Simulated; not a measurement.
Job for the program: R-r2SCAN/def2-TZVPPD on SiH4 (SMILES [SiH4]) with ghost functions, monomers drawn apart or pushed together. Files ending in .json are basis or fitting sets from the Basis Set Exchange.

Input:
```yaml
crystal:
  periodic: [false, false, false]
  atoms:
    - {symbol: Si, position_ang: [0.02133810, 0.09222757, 0.17658511]}
    - {symbol: H, position_ang: [-0.65051746, -1.10977309, 0.72361901]}
    - {symbol: H, position_ang: [0.49347010, 0.92815319, 1.30420815]}
    - {symbol: H, position_ang: [-0.93864319, 0.86205424, -0.64424828]}
    - {symbol: H, position_ang: [1.17498436, -0.32248442, -0.65109182]}
basis:
  gaussian:
    orbitals: def2-TZVPPD.json
    ghost_atoms:
      - {symbol: C, position_ang: [-0.26888913, -0.49129487, 4.50433972]}
      - {symbol: O, position_ang: [0.04527839, 0.05566329, 5.52334424]}
      - {symbol: H, position_ang: [-1.24260493, -0.30489120, 4.01061107]}
      - {symbol: H, position_ang: [0.39546749, -1.21644800, 3.99511907]}
hamiltonian:
  xc: {name: r2SCAN}
scf: {lower_state_search: off}
```

Program output:

```
Functional definition: r2SCAN
[...]
these checks for a lower state are left out or cut short: stability, starts, cluster_reference, orbital_swaps, neighbouring_geometries, increment
integrals: 0.11 GiB planned
983 factors; their error is unknown
mean field: 0.87 GiB planned
mean field evaluation 1: about -7941.2607 eV, gradient 1.2e1 eV
mean field evaluation 2: about -7941.6601 eV, gradient 6.2e0 eV
mean field evaluation 4: about -7941.7765 eV, gradient 8.6e-2 eV
mean field evaluation 8: about -7941.7598 eV, gradient 2.8e-3 eV
mean field -7941.75979951 eV, -291.8542895137 hartree, gradient 2.7e-6 eV, S^2 0.000000; 0 other end points of the search recorded, 0 dependent functions left out
reference -7941.75981091 eV, -291.8542899327 hartree; 9, 9 occupied and 218, 218 virtual orbitals, 983 factors
Total energy: -7941.75981091 eV, -291.8542899327 hartree
Checks for a lower state left out: stability, starts, cluster_reference, orbital_swaps, neighbouring_geometries, increment
```

The calculation finished and met its thresholds.

Cost: about 4 core-seconds (a rough figure).
